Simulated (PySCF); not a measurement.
**CH2N (SMILES [H]/[C]=N\[H]): UCISD/STO-3G**

Aim: the vertical ionisation energy of CH2N at UCISD/STO-3G, from 2 runs. The job is set up through a Python script.

The calculation is run with PySCF 2.14.0.

9 further runs of the same task are left out: 9 set aside as unsound or not needed.

### Step 1. The structure to begin with

CH2N has 4 atoms, charge 0, and is taken as a doublet. SMILES: `[H]/[C]=N\[H]`. The coordinates come from a GFN2-xTB relaxation.

Bond lengths: C1–N2 1.210 Å, C1–H3 1.081 Å, N2–H4 1.023 Å. Angles: C1–N2–H4 130.6°, N2–C1–H3 137.7°.

### Step 2. The energy at UCISD/STO-3G

The input, run.py:

```python
# [CH]=N
from pyscf import gto, scf, ci

mol = gto.M(
    atom='''
C      0.727885    -0.439021     0.974192
N      0.467235     1.147442    -0.650708
H     -0.267226    -2.092172     1.643211
H     -0.927874     1.383752    -1.966676
''',
    spin=1,
    max_memory=1860,
    unit='bohr',
    basis='sto-3g',
    verbose=3,
)

mf = scf.UHF(mol)
mf.conv_tol = 1e-10
mf.kernel()
if not mf.converged:
    mf = mf.newton().run(mf.mo_coeff, mf.mo_occ)

cisd = ci.CISD(mf, frozen=2)
cisd.kernel()
e_tot = cisd.e_tot
print('Final energy', e_tot)
```

Launch:

```bash
OMP_NUM_THREADS=1 python run.py
```

Standard output:

```text
converged SCF energy = -92.174331161719  <S^2> = 0.94622712  2S+1 = 2.1874434
E(UCISD) = -92.29721689664358  E_corr = -0.1228857349245813
Final energy -92.29721689664358
```

It took 0.83 s on 1 thread of Arm Neoverse V1, shared host; peak memory 0.1 GiB.

### Step 3. The singlet cation, same level

The input, calc.py:

```python
from pyscf import gto, scf, ci

mol = gto.M(
    atom='''
C      0.385180    -0.232320     0.515520
N      0.247250     0.607200    -0.344340
H     -0.141410    -1.107130     0.869550
H     -0.491010     0.732250    -1.040720
''',
    max_memory=1860,
    verbose=3,
    basis='sto-3g',
    charge=1,
)

hf = scf.RHF(mol)
hf.conv_tol = 1e-10
hf.kernel()
if not hf.converged:
    hf = hf.newton().run(hf.mo_coeff, hf.mo_occ)

cisd = ci.CISD(hf, frozen=2)
cisd.kernel()
e_final = cisd.e_tot
print('Final energy', e_final)
```

Launch:

```bash
OMP_NUM_THREADS=1 python calc.py
```

Standard output:

```text
converged SCF energy = -91.9180855519027
E(RCISD) = -92.09202420139795  E_corr = -0.1739386494952058
Final energy -92.09202420139795
```

Run time: 0.7 s. Hardware: 1 thread of Arm Neoverse V1, shared host; peak memory 0.1 GiB.

### Step 4. Outcome

Level: UCISD/STO-3G, 2 core orbitals frozen.

| quantity | value |
| --- | --- |
| doublet CH2N: total energy | -92.29722 Eh |
| doublet CH2N: dipole moment (Hartree–Fock density) | 1.82 D |
| doublet CH2N: HOMO energy (Hartree–Fock orbitals) (highest over α and β) | -7.24 eV |
| doublet CH2N: LUMO energy (Hartree–Fock orbitals) (lowest over α and β) | 8.03 eV |
| doublet CH2N: correlation energy (2 core orbitals frozen) | -122.9 mEh |
| doublet CH2N: ⟨S²⟩ of the reference determinant | 0.946 |
| singlet cation: total energy | -92.09202 Eh |
| singlet cation: HOMO energy (Hartree–Fock orbitals) | -21.92 eV |
| singlet cation: LUMO energy (Hartree–Fock orbitals) | -5.98 eV |
| singlet cation: HOMO–LUMO gap (Hartree–Fock orbitals) | 15.94 eV |
| singlet cation: correlation energy (2 core orbitals frozen) | -173.9 mEh |
| vertical ionisation energy (to the singlet cation) | 5.584 eV |

What this shows: Removing an electron at fixed nuclei costs 5.58 eV (129 kcal/mol). Only the singlet of the ionised species was computed; a triplet could lie lower. In a minimal basis such a difference can be off by several eV, whatever the method. ⟨S²⟩ (doublet CH2N) is 0.95 where a pure doublet has 0.75: the reference is spin-contaminated. Mulliken charges (doublet CH2N) of the mean-field density run from -0.33 on N2 to +0.19 on H4; they depend strongly on the basis.
